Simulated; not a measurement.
Atom: Ga, charge 0, multiplicity 2.

Basis-set convergence of Hartree-Fock and CCSD correlation energies (hartree) with the program. Cores are frozen in the correlated levels unless marked. UHF or UKS for open shells. Spin-orbit coupling is left out. The frozen core is the preceding noble-gas configuration, with the filled d and f shells of earlier blocks. No relativistic terms.

```
basis        functions        E(HF)  E(corr, CCSD)
-----------  ---------  -----------  -------------
def2-SVPD           38  -1922.97472       -0.04439
def2-TZVPPD         54  -1923.22375       -0.04696
def2-QZVPPD         95  -1923.26364       -0.04820
```

Extrapolating the two largest sets (X = 3 and 4) as X^-3: E(corr) = (64·(-0.04820) - 27·(-0.04696))/37 = -0.0491 Eh, an estimate of the basis-set limit. The largest set recovers 98.2 % of it, the smallest 90.4 %.
